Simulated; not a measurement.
Structure relaxation of RbSn

Theory: DFT PBE, scalar-relativistic, plane waves, PAW.

RbSn was placed on the hexagonal BN structure type (P6_3/mmc, No. 194), with Rb in place of B, Sn in place of N, at a guessed volume.

The final relaxation ran on this input, with the default PAW datasets:

```yaml
crystal:
  lattice:
    - [6.4221316619, 0.0, 0.0]
    - [-3.211065831, 5.5617291657, 0.0]
    - [0.0, 0.0, 7.4992233429]
  atoms:
    - { symbol: Rb, position: [0.3333333333, 0.6666666667, 0.25] }
    - { symbol: Rb, position: [0.6666666667, 0.3333333333, 0.75] }
    - { symbol: Sn, position: [0.3333333333, 0.6666666667, 0.75] }
    - { symbol: Sn, position: [0.6666666667, 0.3333333333, 0.25] }
basis:
  ecutwfc: 420
kpoints:
  mp_grid: { grid: [12, 12, 6] }
hamiltonian:
  xc: pbe
scf:
  occupations: { method: gaussian, width: 0.1 }
output:
  forces: true
  stress: true
  eigenvalues: true
relax:
  adjacent_minimum: "off"
  f_tol: 0.01
  max_steps: 80
  cell: { stress_tol: 0.05 }
```

Launched as:

```bash
dft run input.yaml --threads 1 --pin off --max-ram 2560MiB --backend cpu --events-out ev --progress --plain --runs-dir out
```

It took 120 s on 1 thread of Arm Neoverse V2 (shared host), peak memory 0.74 GiB.

End of the output:

```
SCF converged after 7 iterations
Free energy (F): -18580.317423 eV
Harris-Foulkes:  -18580.317423 eV  (|F-HF|=0.00e0)
Internal energy: -18580.262644 eV  (E = F + TS)
E sigma→0 (E₀):  -18580.290034 eV
Entropy (-TS):   -0.054779 eV (-13.695 meV/atom)
Fermi energy:    1.987764 eV
--- Per-component energies (eV) ---
  E_band       = -611.937633
  E_kinetic    = 753.180107
  E_local      = -4599.263593  (includes V_loc(G=0)·N_el)
  E_nonlocal   = 281.435976
  E_hartree    = 2095.384634
  E_xc         = -1021.866754
  E_vxc        = -459.410857  (∫ρ·V_xc dr)
  E_paw        = -13504.899498  (= ΣΔE_a)
  E_vpaw       = -778.648540  (= ΣTr[D̂ρ^β])
  E_aug_tail   = -0.000003  (compensation charges beyond the density's cutoff)
  E_ewald      = -2584.233513
  E_smearing   = -0.054779  (= −TS)
  E_closure    = 0.000000  (closes the sum)
  Σ components = -18580.317423   (vs F -18580.317423, Δ=0.00e0)
--- Forces (eV/Å), atoms counted from 1 ---
  atom   1  Rb     0.00000000     0.00000000     0.00000000
  atom   2  Rb     0.00000000     0.00000000     0.00000000
  atom   3  Sn     0.00000000     0.00000000     0.00000000
  atom   4  Sn     0.00000000     0.00000000     0.00000000
  max |Σ_I F_I| component: 3.93e-17 eV/Å
--- Stress (GPa, compression-positive) ---
        0.009290       0.000000       0.000000
        0.000000       0.009290       0.000000
        0.000000       0.000000       0.024681
  P = ⅓ Tr σ = 0.0144 GPa (0.144 kbar)
--- Relaxed structure (3 steps of the walk, 3 accepted, 1 SCFs on fresh bases) ---
  F+E_penalty+E_count = -18580.31742326 eV   max|allowed force component| = 7.517e-17 eV/Å   (the final SCF, on the basis selected at the relaxed cell)
  cell:  # Å, volume = 270.0153 Å³
    - [6.505095, 0.000000, 0.000000]
    - [-3.252548, 5.633578, 0.000000]
    - [0.000000, 0.000000, 7.368015]
  atoms:
    - { symbol: Rb, position: [0.333333, 0.666667, 0.25] }
    - { symbol: Rb, position: [0.666667, 0.333333, 0.75] }
    - { symbol: Sn, position: [0.333333, 0.666667, 0.75] }
    - { symbol: Sn, position: [0.666667, 0.333333, 0.25] }
```

Total energies depend on the potentials used, so only differences within one code and one set of settings carry meaning.

The result has space group P6_3/mmc (No. 194). Around Rb lie 5 Sn at 3.68–3.76 Å; Sn has 5 Rb at 3.68–3.76 Å.

Against the elements it lies at 0.71 eV/atom. Energies over the elements count from the elements' standard structures at the same level, with no empirical corrections.

The k mesh leaves about 4 meV/atom of noise in metals.

Symmetry constrained the relaxation, so the result can be a saddle point.